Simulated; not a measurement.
Compare A (`CC(F)=C=N`) with its isomer B (`NC1(F)C=C1`).

Computed with an electronic-structure code on PBE0-D4/def2-TZVP structures; ΔE is electronic, products minus reactants. CBS: MP2 limit from def2 TZ/QZ plus the TZ coupled-cluster correction, frozen cores. DFT in def2-TZVPP. B3LYP here is the variant with VWN-RPA as its local correlation; programs differ in this. Each species was taken in one conformer, which may not be the lowest.

**Question.** Which is lower in electronic energy at CCSD(T)/CBS, and by how much? (Estimate.)

**Answer.** The calculation gave: A, by 54.6 kJ/mol.

**Question.** Give E(B) − E(A) in kJ/mol with B2PLYP, BLYP-D4, LDA (SPW92), ωB97M-V, B3LYP, HF/def2-TZVPP, CCSD/def2-TZVPP. (Best estimate.)

**Answer.** The calculation gave: B2PLYP 69.6, BLYP-D4 88.5, LDA (SPW92) 49.8, ωB97M-V 54.5, B3LYP 77.9, HF/def2-TZVPP 66.6, CCSD/def2-TZVPP 60.3. None reverses the order clearly.

**Question.** Does the order hold for the free energy at 298.15 K (harmonic terms from PBE0-D4)? (An estimate is asked.)

**Answer.** Computed: Yes: G(B) − G(A) = +57.9 kJ/mol, for one conformer each.

Largest T1 diagnostic: 0.013.

From BLYP to BHLYP (50 % exact exchange), in def2-TZVPP and without D4, E(B) − E(A) moves by −25.8 kJ/mol. Leaving LDA and LC-ωPBE aside and taking each functional with its dispersion term where it has one, the values, not all of them listed here, spread over 41.6 kJ/mol, from PBE-QIDH to BLYP-D4. LDA lies −18.9 kJ/mol from PBE without D4.

Wall-clock times of runs on species here (9 atoms): BLYP-D4/def2-TZVPP single point (2 runs), 2.2 to 2.4 s each; PBE0-D4/def2-TZVPP single point (2 runs), 2.8 to 3.2 s each; PBE0-D4/def2-TZVP relaxation (2 runs), 27 to 37 s each; PBE0-D4/def2-TZVP vibrational analysis (2 runs), 2.3 to 2.5 min each. They ran on 2 threads of Arm Neoverse V1 or Arm Neoverse V2. The hosts were shared with other jobs. The program was a development build.
